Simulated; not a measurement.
Born–Oppenheimer molecular dynamics of C$_{2}$H (3 atoms, charge 0, multiplicity 2). It starts from a relaxed structure.

All numbers below come from UKS LDA/def2-SVPD.

```json
{
  "ensemble": "NVE (velocity Verlet)",
  "time step": "2.5 fs",
  "steps asked": "120",
  "starting velocities drawn for": "300 K",
  "seed": "789567"
}
```

First frame:

```xyz
3
Properties=species:S:1:pos:R:3
C 0.625 0.890 0.443
C -0.024 -0.034 -0.017
H -0.602 -0.856 -0.426
```

Task: What does the run give?

Result: The run went to its last step.

```
steps done                                               : 120
time covered                                             : 300 fs
mean temperature over the second half                    : 173 K
spread of the potential energy over the second half      : 4.1 meV per atom
mean potential energy of the second half above the start : 5.8 meV per atom
```

The conserved energy stayed within 0.59 meV per atom of its start (net change 0.064 meV per atom), so the integration is sound. The temperature averaged 0.58 of the 300 K drawn at the start: a run that starts near a minimum puts about half its kinetic energy into the potential. A step of 2.5 fs is long for free X–H stretches (periods near 10 fs) and can bias their spread and the temperature. A run of 0.3 ps of so small a system gives no equilibrium averages.

Task: What happens to the structure?

Result: The same pairs are bonded in the first frame and the last. Pairs count as bonded within 1.25 times the sum of covalent radii (0.12 Å more for H–H). The details hang on the random start.

Task: How do temperature and energy run in time?

Result: 
| time (fs) | T (K) | potential energy less start (eV) | conserved less start (meV/atom) |
| --- | --- | --- | --- |
| 0.0 | 300 | 0.000 | 0.00 |
| 25.0 | 63 | 0.031 | 0.24 |
| 50.0 | 233 | 0.010 | 0.29 |
| 75.0 | 234 | 0.009 | 0.12 |
| 100.0 | 65 | 0.031 | 0.09 |
| 125.0 | 296 | 0.001 | 0.08 |
| 150.0 | 65 | 0.031 | 0.30 |
| 175.0 | 220 | 0.011 | 0.15 |
| 200.0 | 239 | 0.008 | -0.03 |
| 225.0 | 52 | 0.033 | 0.27 |
| 250.0 | 295 | 0.001 | 0.26 |
| 275.0 | 75 | 0.030 | 0.21 |
| 300.0 | 219 | 0.011 | 0.06 |

Time of the run: 74 s on 1 thread of Arm Neoverse N1, with other jobs on the host, peak memory 0.08 GiB.
